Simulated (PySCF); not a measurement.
Molecule: Chloroacetonitrile, C$_{2}$H$_{2}$ClN.

Mapped SMILES: `[N:1]#[C:2][CH2:3][Cl:4]`. Each H is labelled by its parent atom.

Spin–spin couplings on one PBE0-D3(BJ)/def2-SVP geometry, PySCF 2.14.0 with density-fitted response routines, gas phase, non-relativistic, equivalent pairs averaged; isotopes $^{13}$C, $^{1}$H, $^{15}$N; functional B3LYP.

How do the couplings (Hz) change with the basis set? Times are CPU seconds on shared hosts with different chips, so compare them loosely. Far from the basis limit: pcJ-0, 6-31G*, def2-TZVP, cc-pVTZ.

Answers


```
    basis set  functions  $^{1}J$(C3,H(C3))  $^{1}J$(C2,C3)  $^{1}J$(N1,C2)  $^{2}J$(H(C3),H(C3))  $^{2}J$(C2,H(C3))  $^{2}J$(N1,C3)  core-s
        pcJ-0         62              139.8            50.7             5.6                 -16.9               -7.8             5.3     3.2
       6-31G*         64              172.0            81.2           -19.1                 -18.2               -6.9             3.3       4
        pcJ-1        132              164.5            76.1           -18.5                 -17.8               -8.0             3.9     5.8
    def2-TZVP        142              155.6            72.3           -14.6                 -15.3               -7.1             4.2     9.8
      cc-pVTZ        152              144.5            66.1           -46.7                 -14.5               -5.9             3.9      12
aug-cc-pVTZ-J        246              165.8            71.6           -16.4                 -18.6               -8.0             4.1      22
        pcJ-2        255              164.1            70.7           -17.0                 -18.0               -7.9             4.0      23
```

The Fermi-contact term samples the wavefunction at the nucleus, which is why sets with added tight s functions (names with J) are made for couplings.

Hardware used for the timed runs behind this: one thread of Arm Neoverse V1 or Intel Xeon 6975P-C (where recorded). Some machines were shared with other jobs.
